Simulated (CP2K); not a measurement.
# C4H5N (3-butenenitrile): PM6

Aim: the vertical singlet–triplet gap of C4H5N (3-butenenitrile) at PM6, from 2 runs. 

Program for the calculation: CP2K 2026.2.

3 further runs of the same task are left out: 2 that didn't finish, 1 set aside as unsound or not needed.

## (1) The system as given

C4H5N has 10 atoms, charge 0, and is taken as a singlet. As SMILES, `C=CCC#N`. The shape is that of a PBE0-D4/def2-TZVP optimisation. This is one conformer, not always the lowest.

Bond lengths: C1–C2 1.323 Å, C2–C3 1.502 Å, C3–C4 1.457 Å, C4–N5 1.149 Å, C1–H6 1.085 Å, C1–H7 1.083 Å, C2–H8 1.086 Å, C3–H9 1.093 Å, C3–H10 1.096 Å. Some angles: C1–C2–C3 123.6°, C2–C3–C4 112.3°, C3–C4–N5 179.2°, C1–C2–H8 120.5°, C3–C2–H8 115.9°, C2–C1–H6 121.7°, C2–C1–H7 121.3°, C2–C3–H9 110.6°, C2–C3–H10 110.3°, C4–C3–H9 108.7°.

## (2) The energy at PM6

Input file qs.inp:

```
&GLOBAL
 PROJECT_NAME qs
 RUN_TYPE ENERGY
 PRINT_LEVEL MEDIUM
&END GLOBAL

&FORCE_EVAL
 METHOD QS
 &DFT
  &QS
   METHOD PM6
   EPS_DEFAULT 1.0E-10
   &SE
    &COULOMB
     CUTOFF [angstrom] 50
     RC_RANGE [angstrom] 0
    &END COULOMB
    &EXCHANGE
     CUTOFF [angstrom] 50
     RC_RANGE [angstrom] 0
    &END EXCHANGE
   &END SE
  &END QS
  &POISSON
   PERIODIC NONE
   POISSON_SOLVER ANALYTIC
  &END POISSON
  &SCF
   SCF_GUESS ATOMIC
   EPS_SCF 1.0E-07
   MAX_SCF 80
   ADDED_MOS 4
   &DIAGONALIZATION
    ALGORITHM STANDARD
   &END DIAGONALIZATION
   &MIXING
    METHOD DIRECT_P_MIXING
    ALPHA 0.4
   &END MIXING
  &END SCF
  &PRINT
   &MOMENTS
    PERIODIC F
    REFERENCE COM
    MAX_MOMENT 1
   &END MOMENTS
   &MO ON
    ENERGIES T
    OCCUPATION_NUMBERS T
    NDIGITS 6
    &EACH
     QS_SCF 0
    &END EACH
    ADD_LAST NUMERIC
   &END MO
   &HIRSHFELD OFF
   &END HIRSHFELD
  &END PRINT
 &END DFT
 &SUBSYS
  &CELL
   ABC 15.6 15.5 16.2
   PERIODIC NONE
  &END CELL
  &COORD
   UNIT bohr
   C     -2.0254085    -1.3815788     2.0074561
   C     -0.3843703     0.3363713     1.2319125
   C      1.4624590    -0.0971319    -0.8787226
   C      1.2304007     1.7878699    -2.8721947
   N      1.0357589     3.2928478    -4.4259276
   H     -2.1520201    -3.2276522     1.1228753
   H     -3.3073987    -1.0024997     3.5577874
   H     -0.3038680     2.1796101     2.1310442
   H      1.1963856    -1.9721182    -1.7041550
   H      3.4050975    -0.0128501    -0.1644062
  &END COORD
  &TOPOLOGY
   &CENTER_COORDINATES
   &END CENTER_COORDINATES
  &END TOPOLOGY
 &END SUBSYS
&END FORCE_EVAL
```

Run with:

```
$ OMP_NUM_THREADS=1 cp2k.psmp -i qs.inp -o qs.out
```

Output:

```text
CP2K| version string:                                       CP2K version 2026.2
[...]
 GLOBAL| Method name                                                        CP2K
[...]
 GLOBAL| Run type                                                         ENERGY
[...]
                             - Atoms:                                         10
[...]
                             - Spherical basis functions:                     25
[...]
 Number of electrons:                                                         26
[...]
     1 P_Mix/Diag. 0.40E+00    0.0     0.91910080       -19.3997061136 -1.94E+01
[...]
    21 DIIS/Diag.  0.34E-07    0.0     0.00000003       -27.0501718827 -5.68E-14
  *** SCF run converged in    21 steps ***
  Core-core repulsion energy [eV]:                           1750.35481522537452
  Core Hamiltonian energy [eV]:                             -1169.22344220746527
  Two-electron integral energy [eV]:                        -2634.40796700836381
  Electronic energy [eV]:                                   -2486.42742571164717
  Total energy [eV]:                                         -736.07261048627254
  Atomic reference energy [eV]:                               737.83144453652915
  Heat of formation [kcal/mol]:                                40.55967995785075
[...]
 SE_DIPOLE| Moment [Debye]         -0.37999513       2.44659570      -2.57555783
 SE_DIPOLE| Derivative [a.u.]       0.00000000       0.00000000       0.00000000
 ENERGY| Total FORCE_EVAL ( QS ) energy [hartree]            -27.050171882710906
[...]
```

Run time: 0.28 s. Hardware: 1 thread of Arm Neoverse V1, shared host.

## (3) The triplet at the same level

Input file gas.inp:

```
&GLOBAL
    PROJECT_NAME gas
    RUN_TYPE ENERGY
    PRINT_LEVEL MEDIUM
&END GLOBAL
&FORCE_EVAL
    METHOD QUICKSTEP
    &DFT
        CHARGE 0
        MULTIPLICITY 3
        UKS T
        &QS
            METHOD PM6
            EPS_DEFAULT 1.0E-10
            &SE
                &COULOMB
                    CUTOFF [angstrom] 50
                    RC_RANGE [angstrom] 0
                &END COULOMB
                &EXCHANGE
                    CUTOFF [angstrom] 50
                    RC_RANGE [angstrom] 0
                &END EXCHANGE
            &END SE
        &END QS
        &POISSON
            PERIODIC NONE
            POISSON_SOLVER ANALYTIC
        &END POISSON
        &SCF
            SCF_GUESS ATOMIC
            EPS_SCF 1.0E-07
            MAX_SCF 150
            ADDED_MOS 2
            &DIAGONALIZATION
                ALGORITHM STANDARD
            &END DIAGONALIZATION
            &MIXING
                METHOD DIRECT_P_MIXING
                ALPHA 0.4
            &END MIXING
        &END SCF
        &PRINT
            &MOMENTS
                PERIODIC F
                REFERENCE COM
                MAX_MOMENT 1
            &END MOMENTS
            &MO ON
                ENERGIES T
                OCCUPATION_NUMBERS T
                NDIGITS 6
                &EACH
                    QS_SCF 0
                &END EACH
                ADD_LAST NUMERIC
            &END MO
            &HIRSHFELD OFF
            &END HIRSHFELD
        &END PRINT
    &END DFT
    &SUBSYS
        &CELL
            ABC [angstrom] 15.6 15.5 16.2
            PERIODIC NONE
        &END CELL
        &COORD
            UNIT bohr
            C     -2.0254085    -1.3815788     2.0074561
            C     -0.3843703     0.3363713     1.2319125
            C      1.4624590    -0.0971319    -0.8787226
            C      1.2304007     1.7878699    -2.8721947
            N      1.0357589     3.2928478    -4.4259276
            H     -2.1520201    -3.2276522     1.1228753
            H     -3.3073987    -1.0024997     3.5577874
            H     -0.3038680     2.1796101     2.1310442
            H      1.1963856    -1.9721182    -1.7041550
            H      3.4050975    -0.0128501    -0.1644062
        &END COORD
        &TOPOLOGY
            &CENTER_COORDINATES
            &END CENTER_COORDINATES
        &END TOPOLOGY
    &END SUBSYS
&END FORCE_EVAL
```

Run with:

```
$ OMP_NUM_THREADS=1 cp2k.psmp -i gas.inp -o gas.out
```

Output:

```text
CP2K| version string:                                       CP2K version 2026.2
[...]
 GLOBAL| Method name                                                        CP2K
[...]
 GLOBAL| Run type                                                         ENERGY
[...]
                             - Atoms:                                         10
[...]
                             - Spherical basis functions:                     25
[...]
 Number of electrons:                                                         14
[...]
     1 P_Mix/Diag. 0.40E+00    0.0     0.45862935       -19.3997061136 -1.94E+01
[...]
    27 DIIS/Diag.  0.62E-07    0.0     0.00000003       -26.9582819119 -2.06E-13
  *** SCF run converged in    27 steps ***
  Core-core repulsion energy [eV]:                           1750.35481522537452
  Core Hamiltonian energy [eV]:                             -1165.64811554626408
  Two-electron integral energy [eV]:                        -2636.55771379394628
  Electronic energy [eV]:                                   -2483.92697244323699
  Total energy [eV]:                                         -733.57215721786258
  Atomic reference energy [eV]:                               737.83144453652915
  Heat of formation [kcal/mol]:                                98.22150672398318
[...]
 SE_DIPOLE| Moment [Debye]         -0.37843934       2.49604906      -2.52846537
 SE_DIPOLE| Derivative [a.u.]       0.00000000       0.00000000       0.00000000
 ENERGY| Total FORCE_EVAL ( QS ) energy [hartree]            -26.958281911896080
[...]
```

Run time: 0.32 s. Hardware: 1 thread of Arm Neoverse V1, shared host.

## (4) Summary of results

Level: PM6.

| quantity | value |
| --- | --- |
| singlet: total energy | -27.05017 Eh |
| singlet: dipole moment | 3.57 D |
| singlet: HOMO energy | -10.92 eV |
| singlet: LUMO energy | 0.54 eV |
| singlet: HOMO–LUMO gap | 11.46 eV |
| singlet: heat of formation | 40.6 kcal/mol |
| triplet: total energy | -26.95828 Eh |
| triplet: dipole moment | 3.57 D |
| triplet: HOMO energy (highest over α and β) | -8.50 eV |
| triplet: LUMO energy (lowest over α and β) | -1.92 eV |
| triplet: heat of formation | 98.2 kcal/mol |
| vertical energy of the triplet above the singlet | 2.500 eV |

**Reading.** At this shape the triplet lies 2.50 eV (58 kcal/mol) above the singlet.
